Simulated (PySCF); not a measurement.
## Relativistic terms along the 4-electron series

Hartree-Fock calculated with PySCF 2.14 for the closed shells 1s1/2, 2s1/2, each ion in its own even-tempered s, p basis with a Gaussian nucleus. DC is four-component Dirac-Coulomb; Gaunt and Breit enter at first order (for levels, after relaxing the spinors in their mean field); X2C-1e keeps the bare 1/r₁₂; QED is absent.

| ion | E(DC) (hartree) | DC − non-relativistic (hartree) | X2C-1e − DC (hartree) | Gaunt (hartree) | Breit (hartree) |
| --- | --- | --- | --- | --- | --- |
| Be | -14.576 | -0.002869 | 0.0003511 | 0.0007063 | 0.0007025 |
| S(12+) | -296.697 | -1.023 | 0.03001 | 0.06144 | 0.06042 |
| Co(23+) | -878.443 | -8.817 | 0.1503 | 0.3104 | 0.3047 |
| Sr(34+) | -1782.081 | -36.02 | 0.4301 | 0.8925 | 0.8752 |
| Sn(46+) | -3159.778 | -112.6 | 1.014 | 2.097 | 2.054 |
| Pm(57+) | -4816.659 | -260.7 | 1.927 | 3.927 | 3.845 |
| Hf(68+) | -6899.885 | -532.7 | 3.382 | 6.697 | 6.552 |
| Bi(79+) | -9481.581 | -1001 | 5.673 | 10.72 | 10.48 |
| Es(95+) | -14368.486 | -2274 | 11.71 | 19.81 | 19.33 |
| Lv(112+) | -21715.177 | -5080 | 26.30 | 36.33 | 35.38 |

With what power of Z does each term grow between Z = 16 and Z = 116?

DC − non-relativistic: 4.30; X2C-1e − DC: 3.42; Gaunt: 3.22; Breit: 3.22. One-electron relativistic terms scale as Z⁴α² at low Z and faster as Zα grows; two-electron ones (picture change, Gaunt, Breit) as Z³α².

Time and hardware: 10 timed runs behind this took 30 to 94 s of wall time each (median 49 s), on one thread of various AMD EPYC, Arm Neoverse and Intel Xeon processors. The hosts were shared with other jobs, which can slow a run.
